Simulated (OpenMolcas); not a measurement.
**A workflow on quartet NCO**

Aim: the energy (UHF/STO-3G), then the energy (CASSCF(5,5)/STO-3G), then the energy (CASPT2(5,5)/STO-3G), then a single-point energy (SC-NEVPT2(5,5)/STO-3G), then the energy (MRCI(5,5)/STO-3G) of quartet NCO. 

The results are computed with OpenMolcas 26.06.

2 further runs of the same task are left out: 1 for a known fault of the program, 1 set aside as unsound or not needed.

## Step 1: The structure to begin with

NCO: 3 atoms, total charge 0, spin state quartet. As SMILES of the parent species, `[N]=C=O`. The coordinates come from a PBE0-D4/def2-TZVP relaxation. That shape belongs to the parent species and isn't relaxed for this state.

Bond lengths: N1–C2 1.222 Å, C2–O3 1.171 Å. Angles: N1–C2–O3 180.0°.

## Step 2: The energy at UHF/STO-3G (run 1)

The input, struct.xyz:

```xyz
3

N      0.968200     0.423100     0.579200
C     -0.013800    -0.006000    -0.008300
O     -0.954400    -0.417100    -0.571000
```

The input, step1.inp:

```
&GATEWAY
BasLib
$CurrDir
Coord
struct.xyz
Basis
STO-3G
Group
NoSym
&SEWARD
&SCF
UHF
Spin
4
Scramble
0.25
PrOrbitals
1 1
```

The basis set STO-3G is read from a file made from the Basis Set Exchange's data (not shown).

Started as:

```
$ export MOLCAS_MEM=1860
$ pymolcas step1.inp > step1.log
```

The log of the run:

```text
--- Start Module: gateway ---
[...]
--- Stop Module: gateway /rc=_RC_ALL_IS_WELL_ ---
--- Start Module: seward ---
[...]
      Basis functions           15
--- Stop Module: seward /rc=_RC_ALL_IS_WELL_ ---
--- Start Module: scf ---
[...]
       Convergence after  23 Iterations
[...]
::    Total SCF energy                               -164.7240303195
[...]
      Total spin, S                                     1.5356556279
[...]
      Total electronic charge=   21.000000
      Total            charge=   -0.000000
[...]
      Dipole Moment (debye):
      Origin of the operator (angstrom)=   -0.0446   -0.0195   -0.0267
                   X= -4.7796E-01               Y= -2.0899E-01               Z= -2.8584E-01           Total=  5.9483E-01
      Quadrupole Moment (debye*angstrom):
[...]
--- Stop Module: scf /rc=_RC_ALL_IS_WELL_ ---
[...]
```

Wall time 1.9 s (1 thread of Arm Neoverse V1, shared host); peak memory 0.37 GiB.

## Step 3: A single-point energy at CASSCF(5,5)/STO-3G (run 2)

struct.xyz is that of step 2.

The input, step2.inp:

```
&GATEWAY
  BasLib=$CurrDir
  Coord=struct.xyz
  Basis=STO-3G
  Group=NoSym

&SEWARD

&RASSCF
  FileOrb=$CurrDir/step1.UnaOrb
  Spin=4
  Nactel=5 0 0
  Inactive=8
  Ras2=5
  OrbListing=Nothing
```

The basis set STO-3G is read from a file made from the Basis Set Exchange's data (not shown).

Started as:

```
$ export MOLCAS_MEM=1860
$ pymolcas step2.inp > step2.log
```

The log of the run:

```text
--- Start Module: gateway ---
[...]
--- Stop Module: gateway /rc=_RC_ALL_IS_WELL_ ---
--- Start Module: seward ---
[...]
      Basis functions           15
--- Stop Module: seward /rc=_RC_ALL_IS_WELL_ ---
--- Start Module: rasscf ---
[...]
      Number of active orbitals                  5
[...]
      Spin quantum number                      1.5
[...]
      Active orbitals                            5
[...]
      Number of CSFs                            24
[...]
      Number of root(s) required                 1
[...]
      Convergence after 23 iterations
[...]
      printout of CI-coefficients larger than  0.05 for root  1
      energy=    -164.751460
      conf/sym  11111     Coeff  Weight
             1  2uuu0  -0.95937 0.92039
             4  u2u0u  -0.08590 0.00738
            10  uduuu   0.06685 0.00447
            12  uuduu  -0.18948 0.03590
            17  uuuud   0.10436 0.01089
            24  0uuu2  -0.13265 0.01760
      Natural orbitals and occupation numbers for root  1
      sym 1:   1.901273   1.006691   1.001393   0.993309   0.097334
      ************************************************************************************************************************
      *                                                    Final results                                                     *
[...]
::    RASSCF root number  1 Total energy:   -164.75146032
[...]
      Total electronic charge=   21.000000
      Total            charge=   -0.000000
[...]
      Dipole Moment (debye):
      Origin of the operator (angstrom)=   -0.0446   -0.0195   -0.0267
                   X= -4.9803E-01               Y= -2.1776E-01               Z= -2.9786E-01           Total=  6.1982E-01
      Quadrupole Moment (debye*angstrom):
[...]
--- Stop Module: rasscf /rc=_RC_ALL_IS_WELL_ ---
[...]
```

Wall time 2 s (1 thread of Arm Neoverse V1, shared host); peak memory 0.37 GiB.

## Step 4: The energy at CASPT2(5,5)/STO-3G (run 3)

struct.xyz is that of step 3.

The input, step3.input:

```
* CNO CASPT2

&gateway
 baslib
 $CurrDir
 coord
 struct.xyz
 basis
 STO-3G
 group
 NoSym

&seward

&rasscf
 fileorb
 $CurrDir/step2.RasOrb
 spin
 4
 nactel
 5 0 0
 inactive
 8
 ras2
 5
 orblisting
 Nothing

&caspt2
 imaginary
 0.1
 frozen
 3
```

The basis set STO-3G is read from a file made from the Basis Set Exchange's data (not shown).

Started as:

```
$ export MOLCAS_MEM=1860
$ pymolcas step3.input > step3.log
```

The log of the run:

```text
--- Start Module: gateway ---
[...]
--- Stop Module: gateway /rc=_RC_ALL_IS_WELL_ ---
[...]
      Basis functions           15
[...]
--- Start Module: rasscf ---
[...]
      Number of active orbitals                  5
[...]
      Spin quantum number                      1.5
[...]
      Active orbitals                            5
[...]
      Number of CSFs                            24
[...]
      Number of root(s) required                 1
[...]
      Convergence after  4 iterations
[...]
      printout of CI-coefficients larger than  0.05 for root  1
      energy=    -164.751460
      conf/sym  11111     Coeff  Weight
             1  2uuu0  -0.95937 0.92039
             4  u2u0u  -0.08590 0.00738
            10  uduuu   0.06685 0.00447
            12  uuduu  -0.18949 0.03590
            17  uuuud   0.10436 0.01089
            24  0uuu2  -0.13265 0.01760
      Natural orbitals and occupation numbers for root  1
      sym 1:   1.901273   1.006691   1.001393   0.993309   0.097334
      ************************************************************************************************************************
      *                                                    Final results                                                     *
[...]
::    RASSCF root number  1 Total energy:   -164.75146032
[...]
      Total electronic charge=   21.000000
      Total            charge=   -0.000000
[...]
      Dipole Moment (debye):
      Origin of the operator (angstrom)=   -0.0446   -0.0195   -0.0267
                   X= -4.9802E-01               Y= -2.1775E-01               Z= -2.9785E-01           Total=  6.1981E-01
      Quadrupole Moment (debye*angstrom):
[...]
--- Stop Module: rasscf /rc=_RC_ALL_IS_WELL_ ---
--- Start Module: caspt2 ---
[...]
 ###    WARNING: User changed nr of frozen orbitals.                         ###
 ###############################################################################
[...]
      E2 (Variational):          -0.0837943094
      Total energy:            -164.8352546266
[...]
      Reference weight:           0.95889
[...]
::    CASPT2 Root  1     Total energy:   -164.83525463
[...]
--- Stop Module: caspt2 /rc=_RC_ALL_IS_WELL_ ---
[...]
```

Run time: 1.8 s. Hardware: 1 thread of Arm Neoverse V1, shared host; peak memory 0.37 GiB.

## Step 5: A single-point energy at SC-NEVPT2(5,5)/STO-3G (run 4)

struct.xyz is that of step 4.

The input, step4.inp:

```
&GATEWAY
  BasLib = $CurrDir
  Coord = struct.xyz
  Basis = STO-3G
  Group = NoSym

&SEWARD

&RASSCF
  FileOrb = $CurrDir/step2.RasOrb
  Spin = 4
  Nactel = 5 0 0
  Inactive = 8
  Ras2 = 5
  OrbListing = Nothing

&CASPT2
  SC-NEVPT2
  Frozen = 3
```

The basis set STO-3G is read from a file made from the Basis Set Exchange's data (not shown).

Started as:

```
$ export MOLCAS_MEM=1860
$ pymolcas step4.inp > step4.log
```

The log of the run:

```text
--- Start Module: gateway ---
[...]
--- Stop Module: gateway /rc=_RC_ALL_IS_WELL_ ---
[...]
      Basis functions           15
[...]
--- Start Module: rasscf ---
[...]
      Number of active orbitals                  5
[...]
      Spin quantum number                      1.5
[...]
      Active orbitals                            5
[...]
      Number of CSFs                            24
[...]
      Number of root(s) required                 1
[...]
      Convergence after  4 iterations
[...]
      printout of CI-coefficients larger than  0.05 for root  1
      energy=    -164.751460
      conf/sym  11111     Coeff  Weight
             1  2uuu0  -0.95937 0.92039
             4  u2u0u  -0.08590 0.00738
            10  uduuu   0.06685 0.00447
            12  uuduu  -0.18949 0.03590
            17  uuuud   0.10436 0.01089
            24  0uuu2  -0.13265 0.01760
      Natural orbitals and occupation numbers for root  1
      sym 1:   1.901273   1.006691   1.001393   0.993309   0.097334
      ************************************************************************************************************************
      *                                                    Final results                                                     *
[...]
::    RASSCF root number  1 Total energy:   -164.75146032
[...]
      Total electronic charge=   21.000000
      Total            charge=   -0.000000
[...]
      Dipole Moment (debye):
      Origin of the operator (angstrom)=   -0.0446   -0.0195   -0.0267
                   X= -4.9802E-01               Y= -2.1775E-01               Z= -2.9785E-01           Total=  6.1981E-01
      Quadrupole Moment (debye*angstrom):
[...]
--- Stop Module: rasscf /rc=_RC_ALL_IS_WELL_ ---
--- Start Module: caspt2 ---
[...]
 ###    WARNING: User changed nr of frozen orbitals.                         ###
 ###############################################################################
[...]
      E2 (Variational):          -0.0817846654
[...]
      E2 (Variational):          -0.0804843365
      Total energy:            -164.8319446537
[...]
      Reference weight:           0.96505
[...]
::    SC-NEVPT2 Root  1     Total energy:   -164.83194465
[...]
--- Stop Module: caspt2 /rc=_RC_ALL_IS_WELL_ ---
[...]
```

Wall time 1.8 s (1 thread of Arm Neoverse V1, shared host); peak memory 0.37 GiB.

## Step 6: A single-point energy at MRCI(5,5)/STO-3G (run 5)

struct.xyz is that of step 5.

The input, step5.input:

```
* CNO MRCI
>>> EXPORT MOLCAS_PRINT=2
&gateway
baslib = $CurrDir
coord = struct.xyz
basis = STO-3G
group = NoSym
&seward
&rasscf
fileorb = $CurrDir/step2.RasOrb
spin = 4
nactel = 5 0 0
inactive = 8
ras2 = 5
orblisting = Nothing
&motra
lumorb
frozen = 3
&guga
electrons = 15
spin = 4
inactive = 5
active = 5
ciall = 1
&mrci
sdci
```

The basis set STO-3G is read from a file made from the Basis Set Exchange's data (not shown).

Started as:

```
$ export MOLCAS_MEM=1860
$ pymolcas step5.input > step5.log
```

The log of the run:

```text
--- Start Module: gateway ---
[...]
--- Stop Module: gateway /rc=_RC_ALL_IS_WELL_ ---
[...]
      Basis functions           15
[...]
      Number of active orbitals                  5
[...]
      Spin quantum number                      1.5
[...]
      Active orbitals                            5
[...]
      Number of CSFs                            24
[...]
      Number of root(s) required                 1
[...]
      Convergence after  4 iterations
[...]
      printout of CI-coefficients larger than  0.05 for root  1
      energy=    -164.751460
      conf/sym  11111     Coeff  Weight
             1  2uuu0  -0.95937 0.92039
             4  u2u0u  -0.08590 0.00738
            10  uduuu   0.06685 0.00447
            12  uuduu  -0.18949 0.03590
            17  uuuud   0.10436 0.01089
            24  0uuu2  -0.13265 0.01760
      Natural orbitals and occupation numbers for root  1
      sym 1:   1.901273   1.006691   1.001393   0.993309   0.097334
      ************************************************************************************************************************
      *                                                    Final results                                                     *
[...]
::    RASSCF root number  1 Total energy:   -164.75146032
[...]
      Dipole Moment (debye):
      Origin of the operator (angstrom)=   -0.0446   -0.0195   -0.0267
                   X= -4.9802E-01               Y= -2.1775E-01               Z= -2.9785E-01           Total=  6.1981E-01
      Quadrupole Moment (debye*angstrom):
[...]
      *** WARNING: Default frozen orbitals is overwritten by user input.
      *** Default values:   3
[...]
--- Start Module: guga ---
[...]
--- Stop Module: guga /rc=_RC_ALL_IS_WELL_ ---
--- Start Module: mrci ---
[...]
       (But an ACPF correction will be computed)
       USE THE DEFAULT ACPF G-VALUE GFAC=  0.13333333333333333
[...]
                      CI ENERGY:  -164.85631783
[...]
                ACPF CORRECTION:    -0.00799909
[...]
      Total electronic charge=   21.000000
      Total            charge=    0.000000
[...]
     ACPF CORRECTION:     -0.00799909
[...]
  CI State   1     Total energy:   -164.85631783     QDav:     -0.00933932     QACPF:     -0.00799909
[...]
--- Stop Module: mrci /rc=_RC_ALL_IS_WELL_ ---
[...]
```

It took 4.8 s on 1 thread of Arm Neoverse V1, shared host; peak memory 0.37 GiB.

## Step 7: Results

| quantity | value |
| --- | --- |
| run 1, UHF/STO-3G: total energy | -164.72403 Eh |
| run 1, UHF/STO-3G: dipole moment | 0.59 D |
| run 1, UHF/STO-3G: HOMO energy (highest over α and β) | -3.90 eV |
| run 1, UHF/STO-3G: LUMO energy (lowest over α and β) | 4.16 eV |
| run 1, UHF/STO-3G: ⟨S²⟩ | 3.894 |
| run 2, CASSCF(5,5)/STO-3G: total energy | -164.75146 Eh |
| run 2, CASSCF(5,5)/STO-3G: dipole moment (CASSCF density) | 0.62 D |
| run 3, CASPT2(5,5)/STO-3G: total energy | -164.83525 Eh |
| run 3, CASPT2(5,5)/STO-3G: dipole moment (CASSCF density) | 0.62 D |
| run 4, SC-NEVPT2(5,5)/STO-3G: total energy | -164.83194 Eh |
| run 4, SC-NEVPT2(5,5)/STO-3G: dipole moment (CASSCF density) | 0.62 D |
| run 5, MRCI(5,5)/STO-3G: total energy | -164.85632 Eh |
| run 5, MRCI(5,5)/STO-3G: dipole moment (CASSCF density) | 0.62 D |

⟨S²⟩ (run 1, UHF/STO-3G) is 3.89 where a pure quartet has 3.75: the reference is spin-contaminated. Mulliken charges (run 1, UHF/STO-3G) run from -0.04 on O3 to +0.07 on C2. Mulliken charges (run 3, CASPT2(5,5)/STO-3G) of the CASSCF density run from -0.04 on N1 to +0.08 on C2; they depend strongly on the basis.
